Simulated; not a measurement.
Basis-set extrapolation for `OC(O)F` (PBE0-D4/def2-TZVP geometry, frozen core). Multiplicity 1, RHF reference.

|  | def2-TZVPP | def2-QZVPP |
| --- | --- | --- |
| HF | -288.915190 | -288.928268 |
| MP2 correlation | -0.894999 | -0.969929 |
| CCSD(T) correlation | -0.937156 | not run |

Energies in hartree. Use E(X) = E(∞) + A·exp(−7.88·√X) for Hartree–Fock and E(X) = E(∞) + B·X^(−2.97) for correlation, with X = 3 and 4, and add CCSD(T) minus MP2 of the smaller set to the MP2 limit.

Q: What is the CCSD(T) energy at the basis-set limit?

A: HF limit: -288.928268 + (-0.013078) × 0.13774 = -288.93007. MP2 limit: -0.969929 + (-0.074930) × 0.74074 = -1.02543. Higher-order term: -0.937156 − (-0.894999) = -0.04216. Total: -289.99766 hartree, 381.5 kJ/mol below CCSD(T)/def2-TZVPP.

Wall-clock times of runs on this molecule (7 atoms): PBE0-D4/def2-TZVPP single point, 2.1 s; PBE0-D4/def2-TZVP vibrational analysis, 60 s. They ran on 2 threads of Arm Neoverse V1. The hosts were shared, and the program was a development build.
